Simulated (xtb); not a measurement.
C$_{2}$H$_{2}$F, charge +1, triplet, geometry from GFN2-xTB of the parent state (a state made from the parent by changing its charge; the spin is typed, not shown lowest); xtb 6.7.1 with GFN2-xTB.

Input for xtb:
```
$ xtb mol.xyz --gfn 2 --chrg 1 --uhf 2 --json

# file mol.xyz
5

C      0.01269615     0.41171885    -0.01137087
C      1.19873388    -0.11100266    -0.02785296
F     -1.19104254    -0.12604551     0.03401395
H      1.37985501    -1.18518672    -0.00369633
H      2.07094770     0.51529918    -0.06708620
```

What the program printed (banner, timings and long lists left out):

```
   ID    Z sym.   atoms
    1    6 C      1, 2
    2    9 F      3
    3    1 H      4, 5

           -------------------------------------------------
          |                Calculation Setup                |
           -------------------------------------------------

           -------------------------------------------------
          |                 G F N 2 - x T B                 |
           -------------------------------------------------

          ...................................................
          :                      SETUP                      :
          :.................................................:
          :  # basis functions                  14          :
          :  # atomic orbitals                  14          :
          :  # shells                            8          :
          :  # electrons                        16          :
          :  max. iterations                   250          :
          :  Hamiltonian                  GFN2-xTB          :
          :  restarted?                      false          :
          :  GBSA solvation                  false          :
          :  PC potential                    false          :
          :  electronic temp.          300.0000000     K    :
          :  accuracy                    1.0000000          :
          :  -> integral cutoff          0.2500000E+02      :
          :  -> integral neglect         0.1000000E-07      :
          :  -> SCF convergence          0.1000000E-05 Eh   :
          :  -> wf. convergence          0.1000000E-03 e    :
          :  Broyden damping             0.4000000          :
          :  net charge                          1          :
          :  unpaired electrons                  2          :
          ...................................................

 iter      E             dE          RMSdq      gap      omega  full diag
   1     -9.3983003 -0.939830E+01  0.714E+00    3.28       0.0  T
   2     -9.4016116 -0.331130E-02  0.477E+00    3.45       1.0  T
   3     -9.3591770  0.424346E-01  0.247E+00    3.00       1.0  T
   4     -9.4047234 -0.455463E-01  0.400E-01    3.29       1.0  T
   5     -9.4053080 -0.584650E-03  0.149E-01    3.29       1.0  T
   6     -9.4053771 -0.690898E-04  0.505E-02    3.27       1.0  T
   7     -9.4053772 -0.909355E-07  0.375E-02    3.28       1.2  T
   8     -9.4053840 -0.678858E-05  0.473E-03    3.28       9.5  T
   9     -9.4053841 -0.935796E-07  0.692E-04    3.28      64.6  T
  10     -9.4053841 -0.104296E-08  0.181E-04    3.28     246.7  T

   *** convergence criteria satisfied after 10 iterations ***

 transition dipole moment (au) for excitation:           8           9
     X       Y       Z
   0.0025   0.0026   0.0975  total (au/Debye):    0.098   0.248
 dE (eV)             :    2.567
 oscillator strength :  0.84591E-03

         :::::::::::::::::::::::::::::::::::::::::::::::::::::
         ::                     SUMMARY                     ::
         :::::::::::::::::::::::::::::::::::::::::::::::::::::
         :: total energy              -9.295775972661 Eh    ::
         :: gradient norm              0.129590285214 Eh/a0 ::
         :: HOMO-LUMO gap              3.279349906374 eV    ::
         ::.................................................::
         :: SCC energy                -9.405384071630 Eh    ::
         :: -> isotropic ES            0.152472384113 Eh    ::
         :: -> anisotropic ES         -0.013737985705 Eh    ::
         :: -> anisotropic XC          0.006185787171 Eh    ::
         :: -> dispersion             -0.000917453642 Eh    ::
         :: repulsion energy           0.109608098969 Eh    ::
         :: add. restraining           0.000000000000 Eh    ::
         :: total charge               1.000000000000 e     ::
         :::::::::::::::::::::::::::::::::::::::::::::::::::::

           -------------------------------------------------
          |                Property Printout                |
           -------------------------------------------------

    * Orbital Energies and Occupations

         #    Occupation            Energy/Eh            Energy/eV
      -------------------------------------------------------------
         1        2.0000           -1.1590520             -31.5394
         2        2.0000           -0.9810903             -26.6968
         3        2.0000           -0.9107049             -24.7815
         4        2.0000           -0.8718280             -23.7236
         5        2.0000           -0.8697635             -23.6675
         6        2.0000           -0.8507701             -23.1506
         7        2.0000           -0.8073788             -21.9699
         8        1.0000           -0.7701445             -20.9567
         9        1.0000           -0.6758233             -18.3901 (HOMO)
        10                         -0.5553094             -15.1107 (LUMO)
        11                         -0.2370539              -6.4506
        12                         -0.1293036              -3.5185
        13                          0.0368337               1.0023
        14                          0.3390319               9.2255
      -------------------------------------------------------------
                  HL-Gap            0.1205139 Eh            3.2793 eV
             Fermi-level           -0.7021640 Eh          -19.1069 eV

     #   Z          covCN         q      C6AA      α(0)
     1   6 C        1.765     0.268    25.078     8.097
     2   6 C        2.832     0.048    26.917     8.502
     3   9 F        0.785     0.142     8.242     3.391
     4   1 H        0.925     0.273     0.793     1.393
     5   1 H        0.926     0.269     0.809     1.406

 Mol. C6AA /au·bohr⁶  :        217.943051
 Mol. C8AA /au·bohr⁸  :       5260.732533
 Mol. α(0) /au        :         22.789259

Wiberg/Mayer (AO) data.
largest (>0.10) Wiberg bond orders for each atom

 ---------------------------------------------------------------------------
     #   Z sym  total        # sym  WBO       # sym  WBO       # sym  WBO
 ---------------------------------------------------------------------------
     1   6 C    3.189 --     2 C    1.658     3 F    1.432
     2   6 C    3.516 --     1 C    1.658     5 H    0.882     4 H    0.816
                             3 F    0.159
     3   9 F    1.629 --     1 C    1.432     2 C    0.159
     4   1 H    0.914 --     2 C    0.816
     5   1 H    0.927 --     2 C    0.882
 ---------------------------------------------------------------------------

Topologies differ in total number of bonds
Writing topology from bond orders to xtbtopo.mol

molecular dipole:
                 x           y           z       tot (Debye)
 q only:        1.560      -0.185      -0.035
   full:        1.520      -0.267      -0.032       3.924
molecular quadrupole (traceless):
                xx          xy          yy          xz          yz          zz
 q only:        6.036      -0.770      -1.673      -0.247      -0.053      -4.362
  q+dip:        5.893      -1.176      -1.009      -0.246      -0.074      -4.884
   full:        4.786      -1.083      -1.651      -0.175      -0.012      -3.135

           -------------------------------------------------
          | TOTAL ENERGY               -9.295775972661 Eh   |
          | GRADIENT NORM               0.129590285214 Eh/α |
          | HOMO-LUMO GAP               3.279349906374 eV   |
           -------------------------------------------------

normal termination of xtb
```
